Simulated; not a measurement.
A geometry optimisation was started from the structure below. Hydrogen cyanide, multiplicity 1.

```xyz
3

C      0.0065    -0.0081     0.0372
N      1.0934     0.0228    -0.0141
H     -1.0999    -0.0147    -0.0231
```
Charge 0, spin multiplicity 1.

Problem. Where does a relaxation with r2SCAN/def2-TZVP, unrestricted as run take it?

Solution. After 4 energy evaluations the energy has fallen by 6.99 kcal/mol and the intended bonds are there. The end point (C∞v): minimum.

Final geometry:
```xyz
3

C     -0.0270    -0.0005     0.0002
N      1.1222     0.0195     0.0030
H     -1.0952    -0.0190    -0.0032
```

No other multiplicity that converged ends lower. At the end point <S²> = 0.00. Bonds are judged by distance (1.2 times the sum of covalent radii, 1.32 for bridging hydrogen, 1.5 where pieces are held stiffly; atoms across a flat four-ring of two O, N, S or halogen bridges, and doubly bridged s-block atoms, are not joined).
